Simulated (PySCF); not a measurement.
**triplet [NO2]−: levels of theory compared**

We compute a comparison of 6 runs (UHF/STO-3G, UHF/3-21G, U-r2SCAN/def2-TZVPPD, U-revPBE/def2-TZVPPD, UB2PLYP/def2-TZVPPD, UCAM-B3LYP/def2-TZVPPD) of triplet [NO2]−. Input form: a Python script.

The results are computed with PySCF 2.14.0.

1 further run of the same task is left out (set aside as unsound or not needed).

### 1 Starting point

[NO2]−: 3 atoms, total charge -1, spin state triplet. As SMILES of the parent species, `O=N[O-]`. Geometry: relaxed at PBE0-D4/def2-TZVPD. That shape belongs to the parent species and isn't relaxed for this state.

Bond lengths: O1–N2 1.245 Å, N2–O3 1.245 Å. Angles: O1–N2–O3 116.8°.

### 2 The energy at UHF/STO-3G (run 1)

Contents of calc.py:

```python
from pyscf import gto

mol = gto.M(
    atom=[
    ('O', (0.322840, 0.992650, 0.287620)),
    ('N', (0.325750, -0.245400, 0.151990)),
    ('O', (-0.648590, -0.747260, -0.439610)),
],
    spin=2,
    charge=-1,
    max_memory=1860,
    verbose=3,
    basis='sto-3g',
)

mf = mol.UHF()
mf.conv_tol = 1e-10
mf.kernel()
if not mf.converged:
    mf = mf.newton().run(mf.mo_coeff, mf.mo_occ)

e_final = mf.e_tot
print(f'total energy: {e_final:.8f} hartree')
```

Launch:

```
$ OMP_NUM_THREADS=1 python calc.py
```

Standard output:

```text
WARN: HOMO 0.0505091409253269 >= LUMO -0.168411856716898

converged SCF energy = -201.110427249344  <S^2> = 2.0203598  2S+1 = 3.0135427
total energy: -201.11042725 hartree
```

Run time: 0.76 s. Hardware: 1 thread of Arm Neoverse V1, shared host; peak memory 0.12 GiB.

### 3 The energy at UHF/3-21G (run 2)

Contents of job.py:

```python
from pyscf import gto

mol = gto.M(
    atom='''
O      0.610079     1.875837     0.543523
N      0.615578    -0.463739     0.287219
O     -1.225657    -1.412117    -0.830743
''',
    spin=2,
    charge=-1,
    max_memory=1860,
    verbose=3,
    basis='3-21g',
    unit='bohr',
)

mf = mol.UHF()
mf.conv_tol = 1e-10
mf.kernel()
if not mf.converged:
    mf = mf.newton().run(mf.mo_coeff, mf.mo_occ)

e_final = mf.e_tot
print(f'total energy: {e_final:.8f} hartree')
```

Launch:

```
$ OMP_NUM_THREADS=1 python job.py
```

Standard output:

```text
WARN: HOMO -0.00289211784271703 >= LUMO -0.217650594906369

converged SCF energy = -202.819006006294  <S^2> = 2.0296337  2S+1 = 3.0196912
total energy: -202.81900601 hartree
```

It took 0.78 s on 1 thread of Arm Neoverse V1, shared host; peak memory 0.12 GiB.

Runs 3 to 5 aren't shown in full; the table further down has their settings and results.

### 4 A single-point energy at UCAM-B3LYP/def2-TZVPPD (run 6)

Contents of job.py:

```python
from pyscf import gto, dft

mol = gto.M(
    atom='O 0.322840 0.992650 0.287620; N 0.325750 -0.245400 0.151990; O -0.648590 -0.747260 -0.439610',
    basis='def2-tzvppd',
    spin=2,
    verbose=4,
    max_memory=1860,
    charge=-1,
)

ks = dft.UKS(mol, xc='cam-b3lyp')
ks.conv_tol = 1e-10
ks.grids.level = 5
ks.kernel()
if not ks.converged:
    ks = ks.newton().run(ks.mo_coeff, ks.mo_occ)

energy = ks.e_tot
print('Final energy', energy)
```

Launch:

```
$ OMP_NUM_THREADS=1 python job.py
```

Standard output:

```text
PySCF version 2.14.0

[... 52 lines left out ...]
WARN: HOMO -0.0945867949378396 >= LUMO -0.264296021733017
[... 50 lines left out ...]
converged SCF energy = -205.094229511277  <S^2> = 2.0127326  2S+1 = 3.0084764
Final energy -205.09422951127686
```

Wall time 38 s (1 thread of Arm Neoverse V1, shared host); peak memory 0.63 GiB.

### 5 The series

| run | level | integration grid | frozen core orbitals | energy (Eh) | HOMO energy (eV) | LUMO energy (eV) | ⟨S²⟩ | wall time |
| --- | --- | --- | --- | --- | --- | --- | --- | --- |
| 1 | UHF/STO-3G | – | – | -201.110427 | 4.24 | 16.44 | 2.020 | 0.76 s |
| 2 | UHF/3-21G | – | – | -202.819006 | -0.88 | 10.68 | 2.030 | 0.78 s |
| 3 | U-r2SCAN/def2-TZVPPD | 5 | – | -205.064061 | 3.71 | – | 2.012 | 60 s |
| 4 | U-revPBE/def2-TZVPPD | 5 | – | -205.112722 | 4.10 | – | 2.005 | 23 s |
| 5 | UB2PLYP/def2-TZVPPD | 5 | 3 | -205.023899 | 0.55 | 4.75 | 2.026 | 30 s |
| 6 | UCAM-B3LYP/def2-TZVPPD | 5 | – | -205.094230 | 0.79 | 4.25 | 2.013 | 38 s |

### 6 Summary of results

```
                                 quantity          value
                      run 6: total energy  -205.09423 Eh
run 6: HOMO energy (highest over α and β)        0.79 eV
 run 6: LUMO energy (lowest over α and β)        4.25 eV
                              run 6: ⟨S²⟩          2.013
```

Totals of different functionals can't be ranked against each other. In runs 1, 3, 4, 5, 6 the HOMO lies above zero, so the outermost electron may be held by the basis alone. In run 1 the basis is minimal, so the values are rough. All runs together took 2.5 min, the longest 60 s.
